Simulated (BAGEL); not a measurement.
# CO2 (SMILES O=C=O) at 4 levels

Wanted: a comparison of 4 runs (B3LYP/6-31G*, B3LYP/cc-pVTZ, PBE0/cc-pVTZ, RI-MP2/cc-pVTZ) of CO2. 

Program for the calculation: BAGEL 1.2.2.

### Step 1. The system as given

The species is CO2 (3 atoms), meant as a singlet with charge 0. As SMILES, `O=C=O`. The coordinates come from a GFN2-xTB relaxation.

Bond lengths: O1–C2 1.144 Å, C2–O3 1.144 Å. Angles: O1–C2–O3 180.0°.

### Step 2. A single-point energy at B3LYP/6-31G(d) (density fitting with qzvpp-jkfit, spherical functions) (run 1)

The input, dft.json:

```json
{ "bagel": [

{
  "title": "molecule",
  "basis": "6-31gs.json",
  "df_basis": "qzvpp-jkfit",
  "angstrom": true,
  "geometry": [
    { "atom": "O", "xyz": [       0.367370,      -1.079490,       0.087210 ] },
    { "atom": "C", "xyz": [       0.000170,       0.000090,       0.000100 ] },
    { "atom": "O", "xyz": [      -0.367540,       1.079400,      -0.087300 ] }
  ]
},

{ "title": "ks", "xc_func": "b3lyp" },

{ "title": "print", "file": "orbitals.molden", "orbitals": true }

]}
```

The basis set 6-31G* is read from a file made from the Basis Set Exchange's data (not shown).

Launch:

```sh
$ BAGEL_NUM_THREADS=1 BAGEL dft.json > dft.out
```

The program printed:

```text
* using 1 threads per process

  ===============================================================
  ===============================================================

  *** Geometry ***

  { "atom" : "O", "xyz" : [      0.694229,     -2.039940,      0.164803 ] },
  { "atom" : "C", "xyz" : [      0.000321,      0.000170,      0.000189 ] },
  { "atom" : "O", "xyz" : [     -0.694550,      2.039770,     -0.164973 ] },

  Number of auxiliary basis functions:      229

  Since a DF basis is specified, we compute 2- and 3-index integrals:
    o Being stored without compression. Storage requirement is 0.003 GB

  Number of basis functions:       42
  Number of electrons      :       22

    * METHOD: MOLECULE                             0.03

  *** Kohn-Sham DFT ***

    * Removing 3968 points whose weight is below 1.00e-10
    * Grid points: 40750

  === Nuclear Repulsion ===
    59.2289582341

       - DIIS with orbital gradients will be used.

  === KS iteration (b3lyp / 6-31gs.json) ===
      0       -175.81315887          0.18076305           0.05
      1       -181.07085507          0.19560070           0.05
      2       -182.10243411          0.19673279           0.04
      3       -188.50270292          0.02782480           0.04
      4       -188.56990466          0.00680444           0.04
      5       -188.57447308          0.00127987           0.04
      6       -188.57445918          0.00135535           0.04
      7       -188.57465209          0.00029791           0.04
      8       -188.57466018          0.00000731           0.04
      9       -188.57466019          0.00000053           0.04
     10       -188.57466019          0.00000012           0.04
     11       -188.57466019          0.00000003           0.04
     12       -188.57466019          0.00000001           0.04
     13       -188.57466019          0.00000000           0.04
    * SCF iteration converged.

    * Permanent dipole moment:
           (   -0.000226,    -0.000246,    -0.000141) a.u.

    * METHOD: KS                                   0.65

    * METHOD: PRINT                                0.00

  ===============================================================
```

Wall time 0.87 s (1 thread of Arm Neoverse V2, shared host); peak memory 0.11 GiB.

### Step 3. The energy at B3LYP/cc-pVTZ (density fitting with qzvpp-jkfit) (run 2)

The input, dft.json:

```json
{ "bagel" : [

{
  "title" : "molecule",
  "basis" : "cc-pvtz.json",
  "df_basis" : "qzvpp-jkfit",
  "angstrom" : true,
  "geometry" : [
    { "atom" : "O", "xyz" : [       0.367370,      -1.079490,       0.087210 ] },
    { "atom" : "C", "xyz" : [       0.000170,       0.000090,       0.000100 ] },
    { "atom" : "O", "xyz" : [      -0.367540,       1.079400,      -0.087300 ] }
  ]
},

{
  "title" : "ks",
  "xc_func" : "b3lyp"
},

{
  "title" : "print",
  "file" : "orbitals.molden",
  "orbitals" : true
}

]}
```

The basis set cc-pVTZ is read from a file made from the Basis Set Exchange's data (not shown).

Launch:

```sh
$ BAGEL_NUM_THREADS=1 BAGEL dft.json > dft.out
```

The program printed:

```text
* using 1 threads per process

  ===============================================================
  ===============================================================

  *** Geometry ***

  { "atom" : "O", "xyz" : [      0.694229,     -2.039940,      0.164803 ] },
  { "atom" : "C", "xyz" : [      0.000321,      0.000170,      0.000189 ] },
  { "atom" : "O", "xyz" : [     -0.694550,      2.039770,     -0.164973 ] },

  Number of auxiliary basis functions:      229

  Since a DF basis is specified, we compute 2- and 3-index integrals:
    o Being stored without compression. Storage requirement is 0.015 GB

  Number of basis functions:       90
  Number of electrons      :       22

    * METHOD: MOLECULE                             0.06

  *** Kohn-Sham DFT ***

    * Removing 3968 points whose weight is below 1.00e-10
    * Grid points: 40750

  === Nuclear Repulsion ===
    59.2289582341

       - DIIS with orbital gradients will be used.

  === KS iteration (b3lyp / cc-pvtz.json) ===
      0       -162.59021429          0.16851880           0.10
      1       -170.26572653          0.17445394           0.09
      2       -175.37959240          0.14750210           0.09
      3       -188.61073878          0.00871573           0.09
      4       -188.65248712          0.00465282           0.08
      5       -188.65655472          0.00368922           0.09
      6       -188.65817069          0.00219320           0.09
      7       -188.65936964          0.00024990           0.08
      8       -188.65937946          0.00013033           0.09
      9       -188.65938381          0.00002611           0.09
     10       -188.65938399          0.00000174           0.09
     11       -188.65938400          0.00000009           0.09
     12       -188.65938400          0.00000005           0.09
     13       -188.65938399          0.00000001           0.09
     14       -188.65938399          0.00000000           0.08
    * SCF iteration converged.

    * Permanent dipole moment:
           (   -0.000224,    -0.000255,    -0.000140) a.u.

    * METHOD: KS                                   1.46

    * METHOD: PRINT                                0.01

  ===============================================================
```

It took 1.7 s on 1 thread of Arm Neoverse V2, shared host; peak memory 0.19 GiB.

Run 3 isn't shown in full; the table further down has it.

### Step 4. A single-point energy at RI-MP2/cc-pVTZ (density fitting with qzvpp-jkfit) (run 4)

The input, mp2.json:

```json
{ "bagel": [

{
  "title": "molecule",
  "basis": "cc-pvtz.json",
  "df_basis": "qzvpp-jkfit",
  "angstrom": "true",
  "geometry": [
    { "atom": "O", "xyz": [    0.367370,   -1.079490,    0.087210 ] },
    { "atom": "C", "xyz": [    0.000170,    0.000090,    0.000100 ] },
    { "atom": "O", "xyz": [   -0.367540,    1.079400,   -0.087300 ] }
  ]
},
{ "title": "hf" },
{ "title": "mp2", "ncore": 3 }

]}
```

The basis set cc-pVTZ is read from a file made from the Basis Set Exchange's data (not shown).

Launch:

```sh
$ BAGEL_NUM_THREADS=1 BAGEL mp2.json > mp2.out
```

The program printed:

```text
* using 1 threads per process

  ===============================================================
  ===============================================================

  *** Geometry ***

  { "atom" : "O", "xyz" : [      0.694229,     -2.039940,      0.164803 ] },
  { "atom" : "C", "xyz" : [      0.000321,      0.000170,      0.000189 ] },
  { "atom" : "O", "xyz" : [     -0.694550,      2.039770,     -0.164973 ] },

  Number of auxiliary basis functions:      229

  Since a DF basis is specified, we compute 2- and 3-index integrals:
    o Being stored without compression. Storage requirement is 0.015 GB

  Number of basis functions:       90
  Number of electrons      :       22

    * METHOD: MOLECULE                             0.06

  *** RHF ***

  === Nuclear Repulsion ===
    59.2289582341

      * DIIS with orbital gradients will be used.

  === RHF iteration (cc-pvtz.json) ===
      0       -187.53481999          0.02556991           0.01
      1       -187.62594055          0.01894079           0.02
      2       -187.70886881          0.00124537           0.01
      3       -187.70949610          0.00026797           0.01
      4       -187.70952618          0.00007288           0.02
      5       -187.70952968          0.00001309           0.02
      6       -187.70952979          0.00000232           0.02
      7       -187.70952979          0.00000078           0.02
      8       -187.70952979          0.00000027           0.01
      9       -187.70952979          0.00000007           0.01
     10       -187.70952979          0.00000002           0.01
     11       -187.70952979          0.00000000           0.02
    * SCF iteration converged.

    * Permanent dipole moment:
           (   -0.000314,    -0.000332,    -0.000194) a.u.

    * METHOD: HF                                   0.23

  *** RHF ***

  === Nuclear Repulsion ===
    59.2289582341

      * DIIS with orbital gradients will be used.

  === RHF iteration (cc-pvtz.json) ===
      0       -187.70952979          0.00000000           0.01
    * SCF iteration converged.

    * Permanent dipole moment:
           (   -0.000314,    -0.000332,    -0.000194) a.u.

  === DF-MP2 calculation ===

    * freezing 3 orbitals
    * 3-index integral transformation done
    * assembly done

      MP2 correlation energy:   -0.5961616465      0.01

      MP2 total energy:       -188.3056914391

    * METHOD: MP2                                  0.05

  ===============================================================
```

Wall time 0.5 s (1 thread of Arm Neoverse V2, shared host).

### Step 5. The series

```tsv
run	level	frozen core orbitals	energy (Eh)	dipole moment (D)	HOMO energy (eV)	LUMO energy (eV)	wall time
1	B3LYP/6-31G* (density fitting with qzvpp-jkfit, spherical functions)	–	-188.574660	0.00	-10.08	1.32	0.87 s
2	B3LYP/cc-pVTZ (density fitting with qzvpp-jkfit)	–	-188.659384	0.00	-10.36	1.06	1.7 s
3	PBE0/cc-pVTZ (density fitting with qzvpp-jkfit)	–	-188.456272	0.00	-10.64	1.43	1.6 s
4	RI-MP2/cc-pVTZ (density fitting with qzvpp-jkfit)	3	-188.305691	–	–	–	0.5 s
```

### Step 6. Results

| quantity | value |
| --- | --- |
| run 4: total energy | -188.30569 Eh |
| run 4: correlation energy (3 core orbitals frozen) | -596.2 mEh |

Over runs 1, 2, 3 the HOMO–LUMO gap runs from 11.39 eV (B3LYP/6-31G*) to 12.06 eV (PBE0/cc-pVTZ). The two ends differ in method and basis. Totals of different functionals can't be ranked against each other. All runs together took 4.7 s, the longest 1.7 s.
